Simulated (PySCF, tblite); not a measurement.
# C2H6Se2: metal-cation adducts, part 2 of 4

tblite 0.8.0 and PySCF 2.14.0. Atoms count from 0. The steps go on from the part before.

## 11. Relaxing the molecule with GFN2-xTB

This step treats C2H6LiSe2+, `C[Se][Se]C.[Li+]`.

Job settings and geometry (Å):

```
{"job": {"kind": "relax", "xc": "GFN2-xTB", "basis": "xTB"}, "charge": 1, "multiplicity": 1}
C     -1.986300     0.099800     0.231900
Se    -0.747800     0.915300    -1.035500
Se     0.939400    -0.713800    -1.017700
C      1.984600    -0.109800     0.485400
H     -1.568000     0.032400     1.252400
H     -2.887600     0.771700     0.256900
H     -2.307300    -0.880100    -0.129600
H      2.889600    -0.760300     0.532200
H      1.435100    -0.253500     1.440100
H      2.283000     0.918300     0.379800
Li    -0.668700     2.776600    -2.825900
```

Output:

```text
step      E/eV     max force
  0    -369.50256    1.446
  1    -369.56922    0.458
  2    -369.58433    0.322
  3    -369.59179    0.289
  4    -369.60190    0.276
  5    -369.60921    0.311
  6    -369.61767    0.343
  7    -369.62533    0.271
  8    -369.63212    0.253
  9    -369.63716    0.200
 10    -369.64108    0.234
 11    -369.64532    0.194
 12    -369.65041    0.191
 13    -369.65474    0.176
 14    -369.65860    0.189
 15    -369.66427    0.256
 16    -369.67368    0.313
 17    -369.68513    0.409
 18    -369.69500    0.333
 19    -369.70308    0.163
 20    -369.70584    0.154
 21    -369.70962    0.181
 22    -369.71342    0.187
 23    -369.71687    0.162
 24    -369.72036    0.181
 25    -369.72536    0.269
 26    -369.73308    0.337
 27    -369.74295    0.293
 28    -369.75083    0.190
 29    -369.75414    0.092
 30    -369.75558    0.105
 31    -369.75736    0.127
 32    -369.75923    0.113
 33    -369.76056    0.101
 34    -369.76128    0.068
 35    -369.76176    0.058
 36    -369.76215    0.041
 37    -369.76233    0.028
 38    -369.76244    0.026
 39    -369.76251    0.028
 40    -369.76259    0.021
 41    -369.76267    0.021
 42    -369.76274    0.023
 43    -369.76279    0.026
 44    -369.76286    0.030
 45    -369.76296    0.028
 46    -369.76308    0.028
 47    -369.76318    0.027
 48    -369.76327    0.025
 49    -369.76336    0.030
 50    -369.76347    0.036
 51    -369.76358    0.035
 52    -369.76367    0.026
 53    -369.76373    0.020
 54    -369.76379    0.019
 55    -369.76384    0.025
 56    -369.76391    0.029
 57    -369.76403    0.034
 58    -369.76423    0.043
 59    -369.76456    0.056
 60    -369.76495    0.052
 61    -369.76530    0.040
 62    -369.76555    0.041
 63    -369.76574    0.043
 64    -369.76599    0.034
 65    -369.76619    0.021
 66    -369.76628    0.017
 67    -369.76631    0.013
 68    -369.76632    0.009
```

The steps of the relaxation: (not every step is listed)

| step | energy from step 0 (eV) | largest force (eV/Å) |
| --- | --- | --- |
| 0 | 0.0000 | 1.4465 |
| 1 | -0.0667 | 0.4583 |
| 2 | -0.0818 | 0.3216 |
| 3 | -0.0892 | 0.2891 |
| 4 | -0.0993 | 0.2759 |
| 5 | -0.1067 | 0.3109 |
| 6 | -0.1151 | 0.3425 |
| 7 | -0.1228 | 0.2715 |
| 8 | -0.1296 | 0.2530 |
| 13 | -0.1522 | 0.1761 |
| 18 | -0.1924 | 0.3330 |
| 23 | -0.2143 | 0.1624 |
| 28 | -0.2483 | 0.1900 |
| 33 | -0.2580 | 0.1008 |
| 38 | -0.2599 | 0.0255 |
| 43 | -0.2602 | 0.0265 |
| 48 | -0.2607 | 0.0252 |
| 53 | -0.2612 | 0.0197 |
| 58 | -0.2617 | 0.0434 |
| 63 | -0.2632 | 0.0425 |
| 64 | -0.2634 | 0.0344 |
| 65 | -0.2636 | 0.0212 |
| 66 | -0.2637 | 0.0169 |
| 67 | -0.2637 | 0.0129 |
| 68 | -0.2638 | 0.0091 |

Distances of close pairs at the start and the end, largest changes first:

```csv
bond,before (Å),after (Å),change (Å)
Se1–Li10,2.584,2.493,-0.091
Se1–Se2,2.345,2.307,-0.038
C0–H5,1.124,1.088,-0.036
Se2–C3,1.928,1.960,+0.032
C3–H7,1.116,1.087,-0.028
C3–H8,1.111,1.087,-0.024
C0–Se1,1.951,1.972,+0.021
C0–H4,1.105,1.090,-0.015
```

The next job starts from the end point, and lists it.

## 12. Vibrational analysis with GFN2-xTB

Job settings and geometry (Å):

```
{"job": {"kind": "ir", "xc": "GFN2-xTB", "basis": "xTB"}, "charge": 1, "multiplicity": 1}
C     -2.001198     0.235934     0.184945
Se    -0.573291     1.298304    -0.663666
Se     1.028697    -0.303190    -1.101255
C      2.068841    -0.169157     0.554077
H     -1.646425    -0.072193     1.167964
H     -2.874710     0.875695     0.293121
H     -2.228929    -0.633627    -0.428750
H      2.894999    -0.868900     0.453900
H      1.449569    -0.451069     1.401388
H      2.451817     0.841791     0.665799
Li    -1.203415     2.042980    -2.957453
```

Output:

```text
mode    cm-1     km/mol
  1      49.4     48.18
  2      55.1     50.53
  3      87.2     33.40
  4      97.4      0.15
  5     101.6      1.53
  6     149.9      0.70
  7     156.0      1.80
  8     256.4      1.72
  9     303.0    118.15
 10     534.8     27.73
 11     552.9     18.46
 12     850.1     45.13
 13     861.1     18.26
 14     867.6     11.08
 15     883.8      5.08
 16    1271.1      0.65
 17    1282.4      0.60
 18    1392.0     11.04
 19    1402.1      8.80
 20    1405.3     20.76
 21    1410.6     17.40
 22    2986.9      4.27
 23    3002.0      0.33
 24    3010.1      0.76
 25    3011.8      2.14
 26    3027.0      0.24
 27    3028.5      1.23
ZPE 191.619  H(298)-E 219.254  G(298)-E 98.137 kJ/mol  S 406.23 J/(mol K)
```

The strongest bands and the atoms that carry them (share of the mass-weighted mode):

```
cm⁻¹  km/mol                               atoms
  49    48.2        Li10 55 %, C3 15 %, Se2 11 %
  55    50.5                  Li10 55 %, C3 22 %
  87    33.4        Li10 34 %, C0 26 %, Se1 13 %
 303   118.2                           Li10 89 %
 535    27.7                   C0 72 %, Se1 15 %
 553    18.5                   C3 72 %, Se2 15 %
 850    45.1  H5 48 %, H6 22 %, C0 14 %, H4 11 %
1405    20.8  H4 29 %, H9 22 %, H8 18 %, H5 12 %
```

## 13. Optimising the geometry at PBE0-D3(BJ)/def2-SVP

This step treats C2H6LiSe2+, `C[Se][Se]C.[Li+]`.

Settings changed since step 12:

```diff
@@ -1,2 +1,2 @@
-{"job": {"kind": "ir", "xc": "GFN2-xTB", "basis": "xTB"}, "charge": 1, "multiplicity": 1}
+{"job": {"xc": "PBE0", "basis": "def2-SVP", "d3": "d3bj", "grid": 1, "kind": "geom"}, "charge": 1, "multiplicity": 1}
 C     -2.001198     0.235934     0.184945
```

Output:

```text
step   0  E = -4888.94917585  max force = 0.008226
step   1  E = -4888.95120934  max force = 0.002658
step   2  E = -4888.95242779  max force = 0.001995
step   3  E = -4888.95291967  max force = 0.002217
step   4  E = -4888.95459604  max force = 0.006023
step   5  E = -4888.95385229  max force = 0.011538
step   6  E = -4888.95600095  max force = 0.005556
step   7  E = -4888.95668312  max force = 0.001914
step   8  E = -4888.95691921  max force = 0.001322
step   9  E = -4888.95701032  max force = 0.002067
step  10  E = -4888.95708800  max force = 0.002345
step  11  E = -4888.95711420  max force = 0.001743
step  12  E = -4888.95721707  max force = 0.000765
step  13  E = -4888.95728391  max force = 0.000510
step  14  E = -4888.95730926  max force = 0.000289
step  15  E = -4888.95732088  max force = 0.000310
optimisation converged
```

Wall time 2.2 min (1 thread of Arm Neoverse V1, shared host).

Step by step: (the energy doesn't fall at every step)

```csv
step,energy from step 0 (eV),largest force component (eV/Å)
0,0.0000,0.4230
1,-0.0553,0.1367
2,-0.0885,0.1026
3,-0.1019,0.1140
4,-0.1475,0.3097
5,-0.1273,0.5933
6,-0.1857,0.2857
7,-0.2043,0.0984
8,-0.2107,0.0680
9,-0.2132,0.1063
10,-0.2153,0.1206
11,-0.2160,0.0896
12,-0.2188,0.0393
13,-0.2206,0.0262
14,-0.2213,0.0149
15,-0.2216,0.0159
```

Distances of close pairs at the start and the end, largest changes first:

```csv
bond,before (Å),after (Å),change (Å)
Se2–Li10,3.733,2.545,-1.188
Se1–Se2,2.307,2.364,+0.057
Se1–Li10,2.493,2.549,+0.056
C0–Se1,1.972,1.948,-0.024
Se2–C3,1.960,1.945,-0.014
C3–H7,1.087,1.100,+0.013
C0–H5,1.088,1.100,+0.012
C3–H8,1.087,1.097,+0.010
```

The next job starts from the end point, and lists it.

```csv
at the end point,value
point group (found at 0.08 Å tolerance),C1
"rotational constants (GHz, main isotopes)","3.929, 1.295, 1.287"
```

## 14. Single point (C₂H₆LiSe₂+): PBE0-D3(BJ)/def2-TZVP

Geometry: PBE0-D3(BJ)/def2-SVP.

Job settings and geometry (Å):

```
{"job": {"kind": "sp", "xc": "PBE0", "basis": "def2-TZVP", "d3": "d3bj", "grid": 2}, "charge": 1, "multiplicity": 1}
C     -2.357578     0.163944     0.197141
Se    -0.819152     1.310882    -0.137980
Se     0.744578    -0.302934    -0.870794
C      2.212582     0.021182     0.363911
H     -2.143052    -0.457003     1.075279
H     -3.190064     0.849366     0.412897
H     -2.593931    -0.450079    -0.679126
H      3.006646    -0.673781     0.052687
H      1.875379    -0.226318     1.377826
H      2.570232     1.054482     0.297847
Li     0.059020     1.507256    -2.522830
```

Output:

```text
coarse grid: 44944 points
cycle   1  E = -4889.6164360259  dE = -1.326e+00  |g| = 4.705e-01  |ddm| = 2.577e+00
cycle   2  E = -4889.6143455209  dE =  2.091e-03  |g| = 4.403e-01  |ddm| = 4.524e-01
cycle   3  E = -4889.6382524180  dE = -2.391e-02  |g| = 6.774e-02  |ddm| = 2.724e-01
cycle   4  E = -4889.6394847377  dE = -1.232e-03  |g| = 1.731e-02  |ddm| = 6.743e-02
cycle   5  E = -4889.6395610780  dE = -7.634e-05  |g| = 2.966e-03  |ddm| = 1.358e-02
cycle   6  E = -4889.6395631208  dE = -2.043e-06  |g| = 6.588e-04  |ddm| = 3.672e-03
final grid: 91648 points
cycle   7  E = -4889.6395171280  dE = -5.813e-08  |g| = 7.370e-04  |ddm| = 2.131e-03
cycle   8  E = -4889.6395170729  dE =  5.509e-08  |g| = 8.916e-04  |ddm| = 1.399e-03
cycle   9  E = -4889.6395172792  dE = -2.063e-07  |g| = 9.722e-05  |ddm| = 7.773e-04
cycle  10  E = -4889.6395172815  dE = -2.317e-09  |g| = 1.672e-05  |ddm| = 9.338e-05
converged SCF energy = -4889.6395172815
```

It took 10 s on 1 thread of Arm Neoverse V1, shared host; peak memory 0.72 GiB.

## 15. Single point (Li+): PBE0-D3(BJ)/def2-TZVP

Geometry: atom.

Job settings and geometry (Å):

```
{"job": {"kind": "sp", "xc": "PBE0", "basis": "def2-TZVP", "d3": "d3bj", "grid": 2}, "charge": 1, "multiplicity": 1}
Li     0.000000     0.000000     0.000000
```

Output:

```text
coarse grid: 1080 points
cycle   1  E = -7.2619347283  dE =  1.813e-01  |g| = 2.682e-02  |ddm| = 6.530e-01
cycle   2  E = -7.2620187099  dE = -8.398e-05  |g| = 4.419e-03  |ddm| = 1.178e-02
cycle   3  E = -7.2620201147  dE = -1.405e-06  |g| = 9.522e-05  |ddm| = 1.376e-03
final grid: 10848 points
cycle   4  E = -7.2623986702  dE = -3.257e-08  |g| = 8.416e-05  |ddm| = 1.620e-04
cycle   5  E = -7.2623986708  dE = -5.905e-10  |g| = 1.264e-05  |ddm| = 3.258e-05
converged SCF energy = -7.2623986708
```

Run time: 0.06 s. Hardware: 1 thread of Arm Neoverse V1, shared host.

## 16. Metal-cation adducts: PBE0-D3(BJ)/def2-TZVP

This step combines the energies above: geometries from PBE0-D3(BJ)/def2-SVP, zero-point and thermal terms from GFN2-xTB.

Job settings and geometry (Å):

```
{"job": {"kind": "mc", "partners": ["Al+", "Au+", "Li+"], "geom": {"xc": "PBE0", "basis": "def2-SVP", "d3": "d3bj", "grid": 1}, "level": {"xc": "PBE0", "basis": "def2-TZVP", "d3": "d3bj"}}, "charge": 0, "multiplicity": 1}
C     -2.002515     0.105875     0.237214
Se    -0.737073     0.906649    -1.012497
Se     0.921914    -0.706202    -1.020924
C      1.987061    -0.124426     0.506032
H     -1.564811     0.036253     1.241109
H     -2.876620     0.773455     0.265670
H     -2.307695    -0.885935    -0.118620
H      2.878198    -0.769331     0.527191
H      1.426056    -0.246636     1.441318
H      2.292334     0.920948     0.374527
```

Output (the driver's rows laid out field by field):

```text
metal-cation adducts, PBE0-D3(BJ)/def2-TZVP // PBE0-D3(BJ)/def2-SVP

row 1
  formula                 C2H6AlSe2
  charge                  1
  multiplicity            1
  smiles                  C[Se][Se]C.[Al+]
  kept                    yes
  pieces                  2
  point_group             C2
  partner                 Al+
  start_atom              1
  nearest                 2 Se 2.843
  parent_bonds_kept       yes
  faults                  thermal_terms_from_another_structure
  electronic              178.53
  enthalpy                179.27
  free_energy             146.91
  partner_charge          0.425

row 2
  formula                 C2H6AuSe2
  charge                  1
  multiplicity            1
  smiles                  C[Se][Se]C.[Au+]
  kept                    yes
  pieces                  1
  point_group             C1
  partner                 Au+
  start_atom              1
  bound_to                1 Se 2.402
  nearest                 1 Se 2.402
  parent_bonds_kept       yes
  electronic              348.92
  enthalpy                348.52
  free_energy             316.39

row 3
  formula                 C2H6LiSe2
  charge                  1
  multiplicity            1
  smiles                  C[Se][Se]C.[Li+]
  kept                    yes
  pieces                  1
  point_group             C1
  partner                 Li+
  start_atom              1
  bound_to                1 Se 2.549; 2 Se 2.545
  nearest                 2 Se 2.545
  parent_bonds_kept       yes
  faults                  thermal_terms_from_another_structure
  electronic              156.81
  enthalpy                156.39
  free_energy             129.6
  partner_charge          0.851
```

It took 9.5 min on 1 thread of Arm Neoverse V1, shared host.

Some single points behind these values are not shown above.

Energy given off on binding (kJ/mol, gas phase, 298 K for the thermal columns):

| partner | nearest atom | electronic | enthalpy | free energy |
| --- | --- | --- | --- | --- |
| Al+ | Se2, 2.84 Å | 178.5 | 179.3 | 146.9 |
| Au+ | Se1, 2.40 Å | 348.9 | 348.5 | 316.4 |
| Li+ | Se2, 2.54 Å | 156.8 | 156.4 | 129.6 |

The driver flags rows whose values are rough: thermal terms taken from another structure (Al+, Li+).

## 17. Single point (C2H6Se2): M06-2X/def2-TZVP

Geometry: PBE0-D3(BJ)/def2-SVP.

Settings changed since step 16:

```diff
@@ -1,2 +1,2 @@
-{"job": {"kind": "mc", "partners": ["Al+", "Au+", "Li+"], "geom": {"xc": "PBE0", "basis": "def2-SVP", "d3": "d3bj", "grid": 1}, "level": {"xc": "PBE0", "basis": "def2-TZVP", "d3": "d3bj"}}, "charge": 0, "multiplicity": 1}
+{"job": {"kind": "sp", "xc": "M06-2X", "basis": "def2-TZVP", "grid": 3}, "charge": 0, "multiplicity": 1}
 C     -2.002515     0.105875     0.237214
```

Output:

```text
coarse grid: 39856 points
cycle   1  E = -4882.9642809336  dE = -1.577e+00  |g| = 2.980e-01  |ddm| = 2.532e+00
cycle   2  E = -4882.9773555317  dE = -1.307e-02  |g| = 1.717e-01  |ddm| = 3.309e-01
cycle   3  E = -4882.9798867249  dE = -2.531e-03  |g| = 2.854e-02  |ddm| = 9.226e-02
cycle   4  E = -4882.9800169207  dE = -1.302e-04  |g| = 1.377e-02  |ddm| = 4.026e-02
cycle   5  E = -4882.9800725426  dE = -5.562e-05  |g| = 2.774e-03  |ddm| = 1.331e-02
cycle   6  E = -4882.9800747436  dE = -2.201e-06  |g| = 6.227e-04  |ddm| = 3.390e-03
final grid: 127936 points
cycle   7  E = -4882.9791178922  dE = -5.115e-06  |g| = 1.467e-03  |ddm| = 9.765e-03
cycle   8  E = -4882.9791179540  dE = -6.175e-08  |g| = 1.348e-03  |ddm| = 2.055e-03
cycle   9  E = -4882.9791183842  dE = -4.302e-07  |g| = 1.985e-04  |ddm| = 9.417e-04
cycle  10  E = -4882.9791183929  dE = -8.701e-09  |g| = 5.787e-05  |ddm| = 1.819e-04
converged SCF energy = -4882.9791183929
```

It took 15 s on 1 thread of Arm Neoverse V1, shared host; peak memory 0.67 GiB.

## 18. Single point (C₂H₆AuSe₂+): M06-2X/def2-TZVP

Geometry: PBE0-D3(BJ)/def2-SVP.

Job settings and geometry (Å):

```
{"job": {"kind": "sp", "xc": "M06-2X", "basis": "def2-TZVP", "grid": 3}, "charge": 1, "multiplicity": 1}
C     -2.103267    -0.270614     0.625024
Se    -0.807284     0.999933    -0.080999
Se     0.819728    -0.505381    -0.850654
C      2.360163     0.471364    -0.176413
H     -1.635647    -0.717581     1.512345
H     -2.995975     0.307533     0.900767
H     -2.343686    -1.034630    -0.122862
H      3.216396    -0.144112    -0.492611
H      2.338918     0.536035     0.917685
H      2.439170     1.458152    -0.648439
Au    -1.920226     1.752146    -2.072007
```

Output:

```text
coarse grid: 48792 points
cycle   1  E = -5016.6247492748  dE = -1.441e+01  |g| = 2.344e+00  |ddm| = 8.934e+00
cycle   2  E = -4981.7385920032  dE =  3.489e+01  |g| = 6.785e+00  |ddm| = 1.511e+01
cycle   3  E = -5017.6471888386  dE = -3.591e+01  |g| = 1.125e+00  |ddm| = 1.457e+01
cycle   4  E = -5018.1837874705  dE = -5.366e-01  |g| = 7.564e-01  |ddm| = 3.625e+00
cycle   5  E = -5018.3225950571  dE = -1.388e-01  |g| = 3.674e-01  |ddm| = 6.564e-01
cycle   6  E = -5018.3554801259  dE = -3.289e-02  |g| = 1.594e-01  |ddm| = 3.207e-01
cycle   7  E = -5018.3649014457  dE = -9.421e-03  |g| = 7.383e-02  |ddm| = 2.146e-01
cycle   8  E = -5018.3665003576  dE = -1.599e-03  |g| = 1.256e-02  |ddm| = 1.031e-01
cycle   9  E = -5018.3665526537  dE = -5.230e-05  |g| = 5.726e-03  |ddm| = 2.009e-02
cycle  10  E = -5018.3665642460  dE = -1.159e-05  |g| = 2.114e-03  |ddm| = 9.034e-03
cycle  11  E = -5018.3665662481  dE = -2.002e-06  |g| = 5.030e-04  |ddm| = 3.920e-03
final grid: 152240 points
cycle  12  E = -5018.3638069508  dE = -8.295e-06  |g| = 1.044e-03  |ddm| = 1.583e-02
cycle  13  E = -5018.3638071074  dE = -1.566e-07  |g| = 7.722e-04  |ddm| = 1.879e-03
cycle  14  E = -5018.3638072363  dE = -1.289e-07  |g| = 1.782e-04  |ddm| = 6.727e-04
cycle  15  E = -5018.3638072469  dE = -1.061e-08  |g| = 7.588e-05  |ddm| = 2.808e-04
cycle  16  E = -5018.3638072491  dE = -2.259e-09  |g| = 1.395e-05  |ddm| = 1.743e-04
converged SCF energy = -5018.3638072491
```

Run time: 35 s. Hardware: 1 thread of Arm Neoverse V1, shared host; peak memory 0.79 GiB.

## 19. Single point (Au+): M06-2X/def2-TZVP

Geometry: atom.

Job settings and geometry (Å):

```
{"job": {"kind": "sp", "xc": "M06-2X", "basis": "def2-TZVP", "grid": 3}, "charge": 1, "multiplicity": 1}
Au     0.000000     0.000000     0.000000
```

Output:

```text
coarse grid: 8936 points
cycle   1  E = -134.9754930559  dE = -1.376e+01  |g| = 1.385e+00  |ddm| = 7.972e+00
cycle   2  E = -135.0234235323  dE = -4.793e-02  |g| = 1.300e+00  |ddm| = 1.459e+00
cycle   3  E = -135.2765004941  dE = -2.531e-01  |g| = 3.215e-02  |ddm| = 7.075e-01
cycle   4  E = -135.2767126887  dE = -2.122e-04  |g| = 4.357e-03  |ddm| = 2.259e-02
cycle   5  E = -135.2767153359  dE = -2.647e-06  |g| = 6.166e-05  |ddm| = 2.389e-03
final grid: 24312 points
cycle   6  E = -135.2753199686  dE = -2.091e-06  |g| = 2.129e-04  |ddm| = 8.780e-03
cycle   7  E = -135.2753199732  dE = -4.587e-09  |g| = 6.437e-05  |ddm| = 3.355e-04
converged SCF energy = -135.2753199732
```

Run time: 0.33 s. Hardware: 1 thread of Arm Neoverse V1, shared host.

## 20. Single point (C₂H₆LiSe₂+): M06-2X/def2-TZVP

Geometry: PBE0-D3(BJ)/def2-SVP.

Job settings and geometry (Å):

```
{"job": {"kind": "sp", "xc": "M06-2X", "basis": "def2-TZVP", "grid": 3}, "charge": 1, "multiplicity": 1}
C     -2.357578     0.163944     0.197141
Se    -0.819152     1.310882    -0.137980
Se     0.744578    -0.302934    -0.870794
C      2.212582     0.021182     0.363911
H     -2.143052    -0.457003     1.075279
H     -3.190064     0.849366     0.412897
H     -2.593931    -0.450079    -0.679126
H      3.006646    -0.673781     0.052687
H      1.875379    -0.226318     1.377826
H      2.570232     1.054482     0.297847
Li     0.059020     1.507256    -2.522830
```

Output:

```text
coarse grid: 44944 points
cycle   1  E = -4890.2995243030  dE = -1.250e+00  |g| = 3.321e-01  |ddm| = 2.595e+00
cycle   2  E = -4890.3134795157  dE = -1.396e-02  |g| = 2.309e-01  |ddm| = 3.795e-01
cycle   3  E = -4890.3191390512  dE = -5.660e-03  |g| = 3.012e-02  |ddm| = 1.499e-01
cycle   4  E = -4890.3193136645  dE = -1.746e-04  |g| = 1.423e-02  |ddm| = 4.025e-02
cycle   5  E = -4890.3193701023  dE = -5.644e-05  |g| = 2.431e-03  |ddm| = 1.176e-02
cycle   6  E = -4890.3193718899  dE = -1.788e-06  |g| = 7.028e-04  |ddm| = 3.004e-03
final grid: 141656 points
cycle   7  E = -4890.3183616689  dE = -7.069e-06  |g| = 1.246e-03  |ddm| = 1.440e-02
cycle   8  E = -4890.3183618144  dE = -1.454e-07  |g| = 1.057e-03  |ddm| = 2.121e-03
cycle   9  E = -4890.3183620911  dE = -2.767e-07  |g| = 1.638e-04  |ddm| = 7.824e-04
cycle  10  E = -4890.3183620983  dE = -7.190e-09  |g| = 6.250e-05  |ddm| = 1.913e-04
converged SCF energy = -4890.3183620983
```

Run time: 18 s. Hardware: 1 thread of Arm Neoverse V1, shared host; peak memory 0.73 GiB.

## 21. Single point (Li+): M06-2X/def2-TZVP

Geometry: atom.

Job settings and geometry (Å):

```
{"job": {"kind": "sp", "xc": "M06-2X", "basis": "def2-TZVP", "grid": 3}, "charge": 1, "multiplicity": 1}
Li     0.000000     0.000000     0.000000
```

Output:

```text
coarse grid: 5088 points
cycle   1  E = -7.2828696687  dE =  1.719e-01  |g| = 1.356e-02  |ddm| = 6.504e-01
cycle   2  E = -7.2828866629  dE = -1.699e-05  |g| = 1.010e-03  |ddm| = 6.568e-03
cycle   3  E = -7.2828867583  dE = -9.536e-08  |g| = 7.887e-05  |ddm| = 3.454e-04
final grid: 13728 points
cycle   4  E = -7.2828870297  dE = -7.719e-10  |g| = 5.819e-06  |ddm| = 3.176e-05
converged SCF energy = -7.2828870297
```

Wall time 0.08 s (1 thread of Arm Neoverse V1, shared host).

(Continued in part 3 of 4.)
